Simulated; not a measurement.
The C1–C2 bond of C2H6 (SMILES CC) is stretched (multiplicity 1, the rest rigid).
Geometry at rest (charge 0, multiplicity 1):
```xyz
8

C     -0.759     0.081    -0.013
C      0.759    -0.081     0.013
H     -1.219    -0.601    -0.731
H     -1.044     1.097    -0.294
H     -1.197    -0.125     0.965
H      1.044    -1.097     0.294
H      1.219     0.601     0.731
H      1.197     0.125    -0.965
```

Cores are frozen in the correlated methods.

Run with an electronic-structure code (Gaussian orbitals).

FIC-MRCISD+Q on CASSCF(2,2)/cc-pVTZ, total energies (hartree):

```tsv
R (Å)	CASSCF	MRCISD	weight c² of the reference
1.526	-79.275023	-79.628570	0.90103
2.671	-79.150257	-79.487440	0.89885
4.884	-79.120400	-79.451936	0.90052
```

Task: Add the Davidson correction (E_MRCISD − E_CASSCF)(1 − c²)/c² and give the energies above the first point at the three levels.

Result: 
Corrections (hartree): -0.038834, -0.037942, -0.036625. Above the first point (kcal/mol):
- R = 2.671 Å: CASSCF 78.3, MRCISD 88.6, with the correction 89.1
- R = 4.884 Å: CASSCF 97.0, MRCISD 110.8, with the correction 112.2

The program is a first-principles code.
